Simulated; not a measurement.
Structure relaxation of Pt3Au

Computed with DFT PBE, scalar-relativistic, plane waves, PAW. Cutoff 420 eV, Γ-centred k mesh, Gaussian smearing, no spin polarisation in the final step.

The start puts Pt3Au on the Li3N structure type (P6/mmm, No. 191), with Au in place of N, Pt in place of Li, at a guessed volume.

```xyz
4
Lattice="4.1858 0.0000 0.0000 -2.0929 3.6250 0.0000 0.0000 0.0000 4.4177" Properties=species:S:1:pos:R:3 pbc="T T T"
Pt    0.0000    0.0000    2.2088
Pt    0.0000    2.4167    0.0000
Pt    2.0929    1.2083    0.0000
Au    0.0000    0.0000    0.0000
```

Steps on the 6×6×4 mesh (4 atoms). 7 of 8 steps are shown, and the free energy counts from the last. Trial steps that were taken back and renewals of the plane-wave basis can be among the rows.

| step | ΔF (meV/atom) | V (Å³/atom) | P (GPa) |
| --- | --- | --- | --- |
| 1 | 1357.7 | 16.76 | 90.83 |
| 2 | 436.4 | 19.15 | 38.49 |
| 3 | 96.0 | 21.31 | 13.22 |
| 4 | 19.5 | 23.24 | -0.36 |
| 5 | 1.6 | 23.24 | 1.19 |
| 6 | 0.1 | 23.46 | 0.33 |
| 8 | 0.0 | 23.52 | -0.01 |

A final relaxation ran on a 12×12×10 mesh. The relaxed crystal, P6/mmm (No. 191):

Space group P6/mmm (No. 191). a = 4.610 Å, b = 4.610 Å, c = 5.104 Å, α = 90.00°, β = 90.00°, γ = 120.00°
```json
{"atom": "Pt", "site": "1b", "symmetry": "6/mmm", "x": "0.0000", "y": "0.0000", "z": "0.5000"}
{"atom": "Pt", "site": "2c", "symmetry": "-6m2", "x": "0.3333", "y": "0.6667", "z": "0.0000"}
{"atom": "Au", "site": "1a", "symmetry": "6/mmm", "x": "0.0000", "y": "0.0000", "z": "0.0000"}
```

```yaml
Volume_per_atom: 23.48 Å³
Density: 13.83 g/cm³
Energy_over_the_elements: 1.10 eV/atom
Gap_on_the_12×12×10_mesh: 0 eV (a metal)
```

Formation energies are uncorrected and refer to the elements' standard structures at the same level.

The final run used a 12×12×10 mesh on its 4-atom cell and 0.10 eV smearing. For metals, differences of a few meV/atom aren't resolved. Spin–orbit coupling is left out.

Symmetry constrained the relaxation, so the result can be a saddle point.

Cost: 3 runs of about 2.4 core-minutes in all, on Arm Neoverse V1 (shared hosts).